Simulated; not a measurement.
**GeTe (R3m, No. 160): band gap by level of theory**

No measured value is used here.

```
level (code)              value (eV)
-------------------  ---------------
PBE+SOC     0.29 (indirect)
PBEsol+SOC  0.27 (indirect)
r²SCAN+SOC              [?]
```

Task: Some entries are withheld; supply them.

Result: 
- r²SCAN+SOC, value (eV): 0.32 (indirect)

Computed values are for a static lattice.  Values are at the PBEsol cell. Cutoffs differ between the levels. The program's density-functional and Hartree–Fock values are scalar-relativistic unless marked +SOC, with PAW data made under PBE.
